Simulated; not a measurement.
The input, for the program:

```yaml
crystal:
  periodic: [false, false, false]
  atoms:
    - {symbol: F, position_ang: [0.084376, 0.005225, 1.480421]}
    - {symbol: B, position_ang: [-0.080498, 0.013599, 0.211694]}
    - {symbol: Si, position_ang: [-0.003878, -0.018825, -1.692115]}
basis:
  gaussian: {orbitals: cc-pVDZ, fitting: {mean_field: def2-universal-jkfit}}
magnetization: {spin_polarized: false, initial_magnetization: 2}
correlation: {method: mp2, electrons: outside_noble_gas}
```

```sh
$ dft run in.yaml --threads 1 --pin off --events-out ev --progress --plain --max-ram 2393MiB
```

Problem. Roughly how long does this take on 1 thread of Arm Neoverse N1, shared host, and how much host memory?

Solution. 0.67 s wall and 0.07 GiB.

```
280 factors; integrals over basis functions are off by at most 1.9e-1 eV
mean field evaluation 1: about -11237.6184 eV, gradient 2.0e1 eV
mean field evaluation 2: about -11238.4109 eV, gradient 1.3e1 eV
mean field evaluation 4: about -11238.7066 eV, gradient 4.7e-1 eV
mean field evaluation 8: about -11238.7103 eV, gradient 2.6e-6 eV
mean field -11238.71026862 eV, -413.0149845004 hartree, gradient 2.6e-6 eV, S^2 2.000000; 0 other end points of the search recorded, 0 dependent functions left out
mean field evaluation 16: about -11238.8333 eV, gradient 2.7e-4 eV
7 core orbitals not correlated: weight in the atoms' cores, before any rotation towards them, 1.000 or more for the frozen orbitals, at most 0.000 for the correlated occupied ones
reference -11238.71026862 eV, -413.0149845004 hartree; 8, 6 occupied and 31, 33 virtual orbitals, 280 factors
second order -8.58867012 eV of doubles, -0.05516132 eV of singles
Total energy: -11247.35410006 eV, -413.3326394468 hartree
```
